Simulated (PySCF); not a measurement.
**One shape, several levels: SiO2 (silicon dioxide molecule)**

Aim: a comparison of 6 runs (B3LYP/6-31G*, BHLYP/cc-pVTZ, BLYP/cc-pVTZ, PBE0/cc-pVTZ, revPBE/cc-pVTZ, wB97M-V/cc-pVTZ) of SiO2 (silicon dioxide molecule). The job is set up through a Python script.

The results are computed with PySCF 2.14.0.

3 further runs of the same task are left out: 3 set aside as unsound or not needed.

## (1) The structure to begin with

SiO2: 3 atoms, total charge 0, spin state singlet. As SMILES, `O=[Si]=O`. One bond was lengthened or shortened from a relaxed shape.

Bond lengths: O1–Si2 1.958 Å, Si2–O3 1.506 Å. Angles: O1–Si2–O3 180.0°.

## (2) A single-point energy at B3LYP/6-31G(d) (spherical functions) (run 1)

Contents of calc.py:

```python
from pyscf import gto, dft

molecule = gto.M(
    atom='''
O      0.907039     1.598457     0.674378
Si    -0.000010     0.000000     0.000000
O     -0.697730    -1.229610    -0.518760
''',
    verbose=3,
    basis='6-31g*',
    charge=0,
    max_memory=1860,
)

myscf = dft.RKS(molecule, xc='b3lyp')
myscf.conv_tol = 1e-10
myscf.grids.level = 5
myscf.kernel()
if not myscf.converged:
    myscf = myscf.newton().run(myscf.mo_coeff, myscf.mo_occ)

e_final = myscf.e_tot
print(f'total energy: {e_final:.8f} hartree')
```

Run with:

```console
$ OMP_NUM_THREADS=1 python calc.py
```

Output:

```text
converged SCF energy = -439.831759643812
total energy: -439.83175964 hartree
```

Run time: 4.8 s. Hardware: 1 thread of Arm Neoverse V2, shared host; peak memory 0.29 GiB.

## (3) The energy at BHLYP/cc-pVTZ (run 2)

Contents of job.py:

```python
from pyscf import gto, dft

mol = gto.Mole()
mol.atom = [
    ('O', (0.907039, 1.598457, 0.674378)),
    ('Si', (-0.000010, 0.000000, -0.000000)),
    ('O', (-0.697730, -1.229610, -0.518760)),
]
mol.charge = 0
mol.basis = 'cc-pvtz'
mol.max_memory = 1860
mol.verbose = 4
mol.build()

mf = dft.RKS(mol)
mf.xc = 'bhandhlyp'
mf.grids.level = 5
mf.conv_tol = 1e-10
mf.kernel()
if not mf.converged:
    mf = mf.newton().run(mf.mo_coeff, mf.mo_occ)

energy = mf.e_tot
print('Final energy', energy)
```

Run with:

```console
$ OMP_NUM_THREADS=1 python job.py
```

Output:

```text
PySCF version 2.14.0

[INPUT] num. atoms = 3
[INPUT] num. electrons = 30
[INPUT] charge = 0
[INPUT] spin (= nelec alpha-beta = 2S) = 0
[INPUT] symmetry False subgroup None
[INPUT] Mole.unit = angstrom
[INPUT] Symbol           X                Y                Z      unit          X                Y                Z       unit  Magmom
[INPUT]  1 O      0.907039000000   1.598457000000   0.674378000000 AA    1.714055294299   3.020645951894   1.274389724432 Bohr   0.0
[INPUT]  2 Si    -0.000010000000   0.000000000000   0.000000000000 AA   -0.000018897261   0.000000000000   0.000000000000 Bohr   0.0
[INPUT]  3 O     -0.697730000000  -1.229610000000  -0.518760000000 AA   -1.318518608893  -2.323626140026  -0.980314324379 Bohr   0.0

[... 64 lines left out ...]
converged SCF energy = -439.827841371399
Final energy -439.82784137139936
```

Wall time 10 s (1 thread of Arm Neoverse V2, shared host); peak memory 0.48 GiB.

Runs 3 to 4 aren't shown in full; the table further down has their settings and results.

## (4) A single-point energy at revPBE/cc-pVTZ (run 5)

Contents of job.py:

```python
from pyscf import gto, dft

mol = gto.M(
    atom='''
O    0.907039   1.598457   0.674378
Si  -0.000010   0.000000   0.000000
O   -0.697730  -1.229610  -0.518760
''',
    charge=0,
    verbose=3,
    max_memory=1860,
    basis='cc-pvtz',
)

mf = dft.RKS(mol)
mf.xc = 'revpbe'
mf.conv_tol = 1e-10
mf.grids.level = 5
mf.kernel()
if not mf.converged:
    mf = mf.newton().run(mf.mo_coeff, mf.mo_occ)

etot = mf.e_tot
print('E(%s) = %.9f' % ('REVPBE', etot))
```

Run with:

```console
$ OMP_NUM_THREADS=1 python job.py
```

Output:

```text
converged SCF energy = -439.834751489941
E(REVPBE) = -439.834751490
```

Wall time 10 s (1 thread of Arm Neoverse V2, shared host); peak memory 0.48 GiB.

## (5) A single-point energy at wB97M-V/cc-pVTZ (run 6)

Contents of run.py:

```python
from pyscf import gto, dft

mol = gto.M(
    atom='''
O      1.714055     3.020646     1.274390
Si    -0.000019     0.000000     0.000000
O     -1.318519    -2.323626    -0.980314
''',
    unit='bohr',
    max_memory=1860,
    verbose=3,
    basis='cc-pvtz',
)

ks = dft.RKS(mol)
ks.xc = 'wb97m-v'
ks.grids.level = 5
ks.conv_tol = 1e-10
ks.nlcgrids.level = 1
ks.kernel()
if not ks.converged:
    ks = ks.newton().run(ks.mo_coeff, ks.mo_occ)

etot = ks.e_tot
print('E = %.10f Eh' % etot)
```

Run with:

```console
$ OMP_NUM_THREADS=1 python run.py
```

Output:

```text
converged SCF energy = -439.865728056647
E = -439.8657280566 Eh
```

Wall time 40 s (1 thread of Arm Neoverse V2, shared host); peak memory 0.53 GiB.

## (6) The series

```csv
run,level,nlc grid,energy (Eh),dipole moment (D),HOMO energy (eV),LUMO energy (eV),wall time
1,B3LYP/6-31G* (spherical functions),–,-439.831760,0.78,-8.16,-4.52,4.8 s
2,BHLYP/cc-pVTZ,–,-439.827841,0.71,-10.47,-3.32,10 s
3,BLYP/cc-pVTZ,–,-439.938751,0.91,-7.06,-5.32,10 s
4,PBE0/cc-pVTZ,–,-439.631941,0.90,-8.80,-4.45,10 s
5,revPBE/cc-pVTZ,–,-439.834751,0.95,-7.12,-5.32,10 s
6,wB97M-V/cc-pVTZ,1,-439.865728,0.83,-11.22,-2.29,40 s
```

## (7) What came out

| quantity | value |
| --- | --- |
| run 6: total energy | -439.86573 Eh |
| run 6: dipole moment | 0.83 D |
| run 6: HOMO energy | -11.22 eV |
| run 6: LUMO energy | -2.29 eV |
| run 6: HOMO–LUMO gap | 8.92 eV |

In words: The dipole moment (its size) runs from 0.71 D (BHLYP/cc-pVTZ) to 0.95 D (revPBE/cc-pVTZ). The HOMO–LUMO gap runs from 1.75 eV (BLYP/cc-pVTZ) to 8.92 eV (wB97M-V/cc-pVTZ). Totals of different functionals can't be ranked against each other. All runs together took 86 s, the longest 40 s.
